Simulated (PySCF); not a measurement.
C4H9S (charge -1).
Geometry (PBE0-D3(BJ)/def2-SVP, Å), atoms numbered from 1 in this order:
```
atom  x, y, z in Å
C1     1.910   -0.088    0.359
C2     0.616   -0.182   -0.429
C3    -0.622    0.168    0.409
C4    -1.885   -0.069   -0.413
S5    -0.564    1.868    1.048
H6     1.960   -0.869    1.139
H7     1.906    0.895    0.862
H8     2.806   -0.190   -0.278
H9     0.506   -1.195   -0.874
H10    0.649    0.540   -1.267
H11   -0.643   -0.558    1.255
H12   -1.965   -1.108   -0.798
H13   -1.899    0.629   -1.268
H14   -2.775    0.157    0.195
```

The calculation used delta-SCF UKS SCAN, pcX-2 on the ionised atom, pcseg-1 elsewhere, spin-free X2C (PySCF). Each 1s hole has a ground state of its own, since the core basis sits on the ionised atom alone.

```json
{"ionised atom": "C1", "basis functions": "150", "E(ground) (Eh)": "-557.02416", "E(ionised) (Eh)": "-546.51160"}
{"ionised atom": "C2", "basis functions": "150", "E(ground) (Eh)": "-557.02499", "E(ionised) (Eh)": "-546.51946"}
{"ionised atom": "C3", "basis functions": "150", "E(ground) (Eh)": "-557.02565", "E(ionised) (Eh)": "-546.52730"}
{"ionised atom": "C4", "basis functions": "150", "E(ground) (Eh)": "-557.02425", "E(ionised) (Eh)": "-546.51936"}
{"ionised atom": "S5", "basis functions": "161", "E(ground) (Eh)": "-557.15505", "E(ionised) (Eh)": "-466.43471"}
```

**Question.** What are the 1s binding energies?

**Answer.** E(ionised) − E(ground), at 27.2114 eV a hartree:

```tsv
atom	environment	difference (Eh)	binding energy (eV)
C1	methyl carbon	10.51256	286.06
C2	chain CH2 carbon	10.50553	285.87
C3	sp3 carbon bound to sulfur	10.49835	285.67
C4	methyl carbon	10.50489	285.85
S5	thiolate sulfur	90.72034	2468.63
```

**Question.** How much do the ground-state energies differ, and what would follow from using one of them for all holes?

**Answer.** They run from -557.1551 Eh (core basis on S5) to -557.0242 Eh (on C1), 0.1309 Eh or 3.56 eV apart, though the state is the same; only basis and grid differ. Pairing the ion of C1 with the ground state of S5 would put its binding energy 3.56 eV too high.

Only 1s holes are shown. The species carries charge -1, so core ionisation leaves a neutral species. The basis sets have no added diffuse functions. One conformer (not necessarily the lowest) at the PBE0-D3(BJ)/def2-SVP geometry, without solvent, vibrations or thermal averaging. The geometry's basis has no diffuse functions, a weakness for an anion.

On one thread, Arm Neoverse V1 (aarch64), shared host with 64 logical CPUs at a one-minute load of 41, this took 38 s wall and 0.57 GiB of memory at its peak.
